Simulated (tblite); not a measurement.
C5H8O.
SMILES with atom numbers: `[CH2:1]=[C:2]=[CH:3][CH2:4][O:5][CH3:6]` (hydrogens: H7, H8 on C1; H9 on C3; H10, H11 on C4; H12, H13, H14 on C6)

Computed with GFN2-xTB (tblite), gas phase: Langevin dynamics at 600 K from the optimised GFN2-xTB geometry, time step 0.5 fs, friction 0.01 fs⁻¹, 2000 steps.

Start geometry:
```
atom  x, y, z in Å
C1      2.613   -0.545    0.386
C2      1.516    0.121    0.550
C3      0.417    0.799    0.672
C4     -0.521    1.079   -0.477
O5     -1.825    0.586   -0.257
C6     -1.908   -0.816   -0.286
H7      2.648   -1.617    0.498
H8      3.544   -0.056    0.146
H9      0.100    1.180    1.633
H10    -0.105    0.660   -1.406
H11    -0.645    2.160   -0.595
H12    -1.561   -1.212   -1.249
H13    -2.959   -1.065   -0.150
H14    -1.316   -1.274    0.514
```

The statistics below take the 31 frames saved every 25 fs from 250 to 1000 fs; their kinetic temperature (all 3N coordinates) averages 614 K.

Question: Give the mean, spread and extremes of the bond lengths.

Answer: 
```tsv
bond	start (Å)	mean (Å)	standard deviation (Å)	shortest (Å)	longest (Å)
C1=C2	1.294	1.299	0.038	1.238	1.382
C2=C3	1.296	1.305	0.033	1.258	1.386
C3–C4	1.510	1.519	0.056	1.410	1.638
C4–O5	1.411	1.423	0.047	1.287	1.512
O5–C6	1.405	1.425	0.059	1.320	1.542
C1–H7	1.078	1.090	0.045	1.001	1.193
C1–H8	1.078	1.088	0.038	1.025	1.181
C3–H9	1.082	1.090	0.035	1.017	1.185
C4–H10	1.100	1.119	0.060	1.036	1.230
C4–H11	1.095	1.099	0.034	1.022	1.183
C6–H12	1.097	1.105	0.032	1.046	1.175
C6–H13	1.088	1.101	0.057	1.004	1.195
C6–H14	1.096	1.105	0.032	1.043	1.173
```

Question: Give the same statistics for bond angles, one of each kind among heavy atoms.

Answer: 
| angle | start (°) | mean (°) | standard deviation (°) | smallest (°) | largest (°) |
| --- | --- | --- | --- | --- | --- |
| C1–C2–C3 | 178.1 | 168.9 | 6.0 | 153.7 | 177.9 |
| C2–C3–C4 | 123.5 | 124.1 | 6.5 | 107.6 | 139.8 |
| C3–C4–O5 | 113.0 | 114.1 | 4.5 | 106.0 | 122.8 |
| C4–O5–C6 | 113.6 | 116.2 | 5.1 | 108.5 | 125.7 |

Question: How far does each atom move about its mean position (frames aligned on the start, all atoms weighted alike), and what rms force does it feel?

Answer: 
```tsv
atom	rms displacement (Å)	rms force (eV/Å)
C1	0.45	3.04
C2	0.30	3.54
C3	0.69	2.74
C4	0.38	2.82
O5	0.35	2.34
C6	0.47	2.76
H7	1.00	1.45
H8	1.03	1.34
H9	1.57	1.25
H10	0.64	1.64
H11	0.73	1.26
H12	1.23	1.30
H13	1.09	1.86
H14	1.13	1.25
```

The displacements run from 0.30 to 1.57 Å, the largest at H9.

Question: Follow the torsions C2–C3–C4–O5 and C3–C4–O5–C6 through every second one of these frames.

Answer: 
```tsv
t (fs)	C2–C3–C4–O5 (°)	C3–C4–O5–C6 (°)
250	71	-99
300	61	-91
350	23	-81
400	-15	-60
450	-22	-67
500	-15	-72
550	-26	-74
600	-27	-83
650	-44	-88
700	-60	-80
750	-78	-48
800	-71	-54
850	-89	-82
900	-85	-73
950	-111	-78
1000	-103	-86
```

Largest departure from the start value over all these frames: C2–C3–C4–O5 179° (start 121°), C3–C4–O5–C6 30° (start -70°).

Question: How widely does the potential energy scatter, against a harmonic estimate?

Answer: Mean 1.09 eV above the start, standard deviation 0.215 eV, range 0.70 to 1.61 eV. For 36 classical harmonic modes at 600 K the canonical values are 36kT/2 = 0.93 eV and kT·√(36/2) = 0.219 eV.

The run is classical and short, so these are rough statistics of one trajectory.

What follows is the cost of the whole dynamics run. The run took 8.0 s on Arm Neoverse V1, one thread, shared host, and the process peaked at 0.18 GiB of memory.
